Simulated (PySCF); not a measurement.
CH3 (SMILES [CH3]), doublet, at a GFN2-xTB geometry. Base run: M062X/STO-3G (PySCF).

Here is a job for PySCF.
```python
from pyscf import gto, scf, dft

mol = gto.Mole()
mol.atom = '''
    C     0.000000   -0.000000    0.000000
    H    -0.028276    1.067041   -0.007283
    H     0.938235   -0.509006    0.007484
    H    -0.909960   -0.558035   -0.000202
'''
mol.basis = 'sto-3g'
mol.charge = 0
mol.spin = 1
mol.verbose = 4
mol.build()

mf = dft.UKS(mol)
mf.xc = 'm062x'
mf.kernel()
mf.analyze()
```

Each row names what was changed in the base input (with any setting that the change needs).

| change | ΔE vs base (kcal/mol) | <S^2> | SCF cycles | dipole (D) |
|---|---|---|---|---|
| base | 0.000 | 0.756 | 6 | 0.00 |
| charge = 2; multiplicity = 2 | 828.0 | 0.751 | 17 | - |
| charge = 0; multiplicity = 4 | 412.5 | 3.752 | 18 | 0.31 |
| charge = 1; multiplicity = 3 | 336.5 | 2.003 | 15 | - |
| reference = restricted open-shell | ? | 0.750 | 5 | 0.00 |
| charge = 0; multiplicity = 6; reference = restricted open-shell | 839.0 | 8.750 | 14 | 0.74 |
| charge = 1; multiplicity = 1 | 206.6 | 0.000 | 6 | - |
| charge = 0; multiplicity = 6 | 839.0 | 8.750 | 14 | 0.74 |
| charge = -1; multiplicity = 1 | 140.0 | 0.000 | 6 | - |
| charge = 0; multiplicity = 4; reference = restricted open-shell | 413.0 | 3.750 | 16 | 0.29 |

**Question.** What belongs in the gap?

**Answer.** 
- reference = restricted open-shell, ΔE vs base (kcal/mol): 1.25

Open shells are given as the SCF converged; they aren't shown to be the lowest states, and a large step between rows can be another state.

All states are at the same geometry, so the differences are vertical. Another spin state of an ion may lie lower. Anions depend strongly on diffuse functions, and one that lies above the neutral species isn't bound at this level. A row whose <S^2> is well above S(S+1) is a mixture of spin states.
